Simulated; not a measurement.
## How the zone-centre TO phonon frequency of rock-salt TiN moves with the method

No measured value is used here.

```tsv
level (code)	value (cm⁻¹)	cell (Å³/atom)
LDA	551	9.08
BLYP	467	9.90
PBE	504	9.58
revPBE	491	9.71
RPBE	486	9.76
PBE-D3(BJ)	536	9.30
r²SCAN	521	9.48
r²SCAN+rVV10	530	9.43
```

The crystal itself was run without spin with LDA, BLYP, PBE, revPBE, RPBE, PBE-D3(BJ), r²SCAN, r²SCAN+rVV10; a magnetic state was not tried in these runs. PBE-D3(BJ): the dispersion coefficients are held fixed in the derivatives. Each level is taken at its own relaxed cell. Cutoffs differ between the levels. The program's density-functional and Hartree–Fock values are scalar-relativistic unless marked +SOC, with PAW data made under PBE.

The program is an electronic-structure code.
